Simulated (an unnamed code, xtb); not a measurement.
Loss of CH4: C4H11N → C3H7N + CH4

Species: C4H11N `CCCCN`, singlet; C3H7N (allylamine) `C=CCN`, singlet; CH4 (methane) `C`, singlet. 

Shapes, held fixed at every level: PBE0-D4/def2-TZVP. Flexible molecules stand in one conformer, not always the lowest. Programs: unnamed code, xtb 6.7.1. Electronic energies: no zero-point or thermal term.

| level | kind | ΔE (kJ/mol) | less CCSD(T)/CBS estimate | core time (sum over the molecules) |
| --- | --- | --- | --- | --- |
| GFN1-xTB | semi-empirical | +123.4 | +29.4 | – |
| HF/def2-TZVPP | Hartree–Fock | +68.0 | -26.0 | – |
| PBE-D4/def2-TZVPP | GGA | +96.7 | +2.7 | 35 s |
| B3LYP-D4/def2-TZVPP | global hybrid | +83.8 | -10.2 | 83 s |
| PBE0-D4/def2-TZVPP | global hybrid | +108.4 | +14.4 | 38 s |
| wB97M-V/def2-TZVPP | range-separated hybrid | +97.5 | +3.5 | 2.4 min |
| wB97X-V/def2-TZVPP | range-separated hybrid | +106.2 | +12.2 | 1.8 min |
| CCSD(T)/def2-TZVPP | coupled cluster or CI | +93.6 | -0.4 | 83 min |
| CCSD(T)/CBS estimate | coupled cluster or CI | +94.0 | 0.0 | 2.8 h |

The highest level, CCSD(T)/CBS estimate, gives ΔE = +94.0 kJ/mol; the levels span +68.0 to +123.4. The column of differences is taken from that level and isn't an error. No measured value is set beside it here. The CBS estimate extrapolates MP2 from def2-TZVPP and def2-QZVPP and adds CCSD(T) − MP2 in the triple-zeta set, cores frozen. Core time is wall time times threads, on shared x86 and Arm servers, and rough.

Timing: 31 of the runs behind this took 1 to 4 threads of various AMD EPYC, Arm Neoverse and Intel Xeon processors (where recorded). Of these: CCSD(T)/def2-TZVPP single point in the unnamed code (3 runs, 5 to 16 atoms), 0.55 s to 2.9 min each on 2 to 4 threads. Some hosts were shared with other jobs. The unnamed code was a development build.
